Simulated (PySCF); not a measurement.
Isomers of C4H11N, one GFN2-xTB conformer each. Single-point energies are computed at PBE0/pcSseg-1 (PySCF, gas phase, no added dispersion term), electronic only.

Question: Rank them by PBE0/pcSseg-1 energy, lowest first (kJ/mol).
A. `CC(C)(C)N`
B. `[CH3:1][CH2:2][NH:3][CH2:4][CH3:5]` with C1–C2–N3–C4 178°, C2–N3–C4–C5 -178°
C. `[CH3:1][CH2:2][N:3]([CH3:4])[CH3:5]` with C1–C2–N3–C4 -68°
D. `[CH3:1][CH2:2][CH2:3][CH2:4][NH2:5]` with C1–C2–C3–C4 177°, C2–C3–C4–N5 66°, C3–C4–N5–H -63° and 56°
E. `[CH3:1][NH:2][CH:3]([CH3:4])[CH3:5]` with C1–N2–C3–C4 -74° (N-isopropylmethylamine)
F. `[CH3:1][CH2:2][CH2:3][NH:4][CH3:5]` with C1–C2–C3–N4 174°, C2–C3–N4–C5 178°

Answer: A (0.0), D (19.7), B (32.2), E (34.3), F (40.9), C (58.7).

As drawn, the lowest has an N–H bond, which the highest lacks. Neighbours about 10 kJ/mol apart or less (CCNCC and CNC(C)C; CNC(C)C and CCCNC) can change places with a better method, another conformer or zero-point energy. GFN2-xTB itself gives, in the same order: 0.0, 21.1, 13.8, 13.0, 18.0, 6.9. Both levels put the same isomer lowest; measured from each level's own lowest isomer, the values differ by up to 51.8 kJ/mol (CCN(C)C: 6.9 against 58.7).

Which frontier levels, dipoles and rotational constants go with these structures?

```csv
SMILES,"HOMO (eV, PBE0/pcSseg-1)",LUMO (eV),dipole (D),"A, B, C (MHz)"
CC(C)(C)N,-6.69,1.21,1.20,"4633, 4608, 4508"
CCCCN,-6.65,1.43,1.37,"12251, 2327, 2158"
CCNCC,-6.30,1.54,0.92,"17641, 2131, 2005"
CNC(C)C,-6.32,1.46,0.99,"7581, 3642, 2734"
CCCNC,-6.28,1.57,0.96,"18752, 2066, 1960"
CCN(C)C,-6.09,1.52,0.56,"8121, 3651, 2798"
```

Time and hardware: 5 timed runs behind this (PBE0/pcSseg-1 NMR shielding; inputs of 16 atoms) needed 9 to 24 s of wall time each (median 13 s), on one thread (processor not recorded).
